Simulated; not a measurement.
Born–Oppenheimer molecular dynamics of BFH3N (6 atoms, charge 0, multiplicity 1). It goes on from the last frame of an earlier run, with new velocities.

The calculation used RKS B3LYP-D4/def2-SVP.

```json
{
  "ensemble": "NVT, Nosé–Hoover chain",
  "time step": "1 fs",
  "steps asked": "250",
  "set temperature": "1000 K",
  "thermostat": "time constant 300 fs, chain length 5",
  "seed": "499064"
}
```

Frames 5 fs apart, positions in Å.

Velocities at 130.0 fs (Å/ps):

```
B 8.46 -0.14 -4.20
N -9.35 0.35 0.62
H 18.32 -12.71 1.90
H 35.48 5.58 10.34
F -1.71 -0.29 -0.86
H 17.69 9.16 40.37
```

```xyz
6
Properties=species:S:1:pos:R:3 time_fs=130.0 energy_less_start_eV=0.226 T=624
B 0.058 0.008 0.125
N -0.049 -0.014 1.522
H -1.020 -0.081 1.895
H 0.765 0.149 2.184
F 1.160 0.132 -0.666
H -1.073 -0.077 -0.364
6
Properties=species:S:1:pos:R:3 time_fs=135.0 energy_less_start_eV=0.355 T=372
B 0.089 0.008 0.110
N -0.063 -0.007 1.526
H -0.961 -0.144 1.970
H 0.698 0.121 2.113
F 1.149 0.130 -0.664
H -1.007 -0.047 -0.293
6
Properties=species:S:1:pos:R:3 time_fs=140.0 energy_less_start_eV=0.293 T=512
B 0.078 0.009 0.122
N -0.055 0.000 1.509
H -0.904 -0.184 2.017
H 0.758 0.087 2.242
F 1.145 0.128 -0.656
H -1.032 -0.058 -0.507
6
Properties=species:S:1:pos:R:3 time_fs=145.0 energy_less_start_eV=0.297 T=522
B 0.014 0.009 0.115
N -0.014 0.009 1.511
H -0.917 -0.215 1.978
H 0.681 0.036 2.141
F 1.149 0.127 -0.639
H -0.897 -0.090 -0.641
6
Properties=species:S:1:pos:R:3 time_fs=150.0 energy_less_start_eV=0.317 T=483
B -0.027 0.012 0.083
N 0.001 0.013 1.500
H -0.876 -0.199 1.894
H 0.891 0.008 2.160
F 1.151 0.127 -0.608
H -0.951 -0.147 -0.676
6
Properties=species:S:1:pos:R:3 time_fs=155.0 energy_less_start_eV=0.228 T=661
B -0.028 0.011 0.048
N 0.023 0.016 1.476
H -0.874 -0.185 1.985
H 0.835 -0.011 1.959
F 1.147 0.127 -0.569
H -1.117 -0.182 -0.581
6
Properties=species:S:1:pos:R:3 time_fs=160.0 energy_less_start_eV=0.307 T=512
B -0.034 0.002 0.036
N 0.009 0.014 1.423
H -0.710 -0.134 2.084
H 0.982 -0.020 1.923
F 1.142 0.129 -0.536
H -1.091 -0.143 -0.397
6
Properties=species:S:1:pos:R:3 time_fs=165.0 energy_less_start_eV=0.269 T=560
B -0.045 -0.010 0.059
N 0.019 0.010 1.395
H -0.656 -0.089 2.162
H 0.934 0.022 1.762
F 1.145 0.132 -0.520
H -1.169 -0.094 -0.474
6
Properties=species:S:1:pos:R:3 time_fs=170.0 energy_less_start_eV=0.172 T=758
B -0.081 -0.017 0.053
N 0.028 0.003 1.416
H -0.684 -0.044 2.128
H 1.042 0.084 1.716
F 1.150 0.133 -0.520
H -1.081 -0.046 -0.635
6
Properties=species:S:1:pos:R:3 time_fs=175.0 energy_less_start_eV=0.258 T=591
B -0.098 -0.013 0.027
N 0.040 -0.008 1.454
H -0.710 -0.009 2.113
H 1.015 0.157 1.758
F 1.148 0.132 -0.527
H -0.968 -0.033 -0.772
6
Properties=species:S:1:pos:R:3 time_fs=180.0 energy_less_start_eV=0.243 T=627
B -0.066 0.003 0.023
N 0.038 -0.019 1.464
H -0.731 0.026 2.171
H 0.934 0.200 1.881
F 1.139 0.129 -0.540
H -1.012 -0.068 -0.822
6
Properties=species:S:1:pos:R:3 time_fs=185.0 energy_less_start_eV=0.192 T=755
B -0.025 0.021 0.042
N 0.013 -0.028 1.455
H -0.717 0.029 2.104
H 0.893 0.237 2.014
F 1.135 0.126 -0.559
H -0.993 -0.112 -0.595
```

Of the whole run (250 fs, mean temperature of the second half 593 K): The conserved energy stayed within 4.1 meV per atom of its start (net change 0.68 meV per atom), so there is no drift, though single steps change it by up to 23 meV in the whole system, a sign of fast motions only just resolved. The mean temperature of the second half is 41 % below the set value. A run of 0.25 ps of so small a system gives no equilibrium averages.

Run time: 3.2 min on 1 thread of Intel(R) Xeon(R) 6975P-C (Granite Rapids), with other jobs on the host, peak memory 0.12 GiB.
